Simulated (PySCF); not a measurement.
## Peak assignment

Mapped SMILES: `[BH:1]1[CH:2]=[CH:3][CH:4]=[CH:5]1`; H(Xn) means a hydrogen on atom n.

Theory: PBE0/pcSseg-2 with gauge-including orbitals, PBE0-D3(BJ)/def2-TZVP geometry, in PySCF (gas phase, one averaged value for each set of equivalent atoms, relativity neglected, one computed conformer).

Referencing at the same level of theory: $^{13}$C, $^{1}$H vs TMS.

**Question.** Assign these signals to the numbered atoms. $^{13}$C{$^{1}$H} NMR (computed): δ 173.6, 137.4.

**Answer.** 
| δ (ppm) | atoms | environment | reason |
| --- | --- | --- | --- |
| 173.6 | C3/C4 | alkene CH | – |
| 137.4 | C2/C5 | alkene CH | the olefinic region |

**Question.** Assign these signals to the numbered atoms. $^{1}$H NMR (300 MHz, computed): δ 7.04 (br, 1H), 7.00 (m, 2H), 5.69 (m, 2H).

**Answer.** 
| δ (ppm) | atoms | environment | reason |
| --- | --- | --- | --- |
| 7.04 | H(B1) | hydrogen on a boron bonded to 2 C, in a 5-membered ring | – |
| 7.00 | H(C3)/H(C4) | hydrogen on an alkene CH | olefinic region |
| 5.69 | H(C2)/H(C5) | hydrogen on an alkene CH | – |

H(B1) and H(C3)/H(C4) lie closer than the usual error of such a calculation, so a measured spectrum could show them in the other order.

Hydrogens on boron are broadened and split by $^{11}$B (spin 3/2, 80 %) and 10B (spin 3). A carbon bonded to boron is broadened by the quadrupolar boron nucleus and is often missing from a measured spectrum. Shifts are as computed. Against solution values, carbons near 30 ppm lie about +3 ppm off and those near 130 ppm about +9 ppm. Of 1211 compounds with measured shifts, 218 miss one by over three times the rms of a fit or turn the order of signals round; such compounds aren't used in these exercises. Multiplicities follow the n + 1 count of equivalent neighbours, as no J values were calculated; m marks all less simple cases, F and P coupling included.

Cost: the PBE0/pcSseg-2 NMR shielding run behind this (10 atoms in its input) took 25 s of wall time on one thread of Intel Xeon Platinum 8488C, with a peak memory of 1.1 GiB. The host was shared with other jobs.
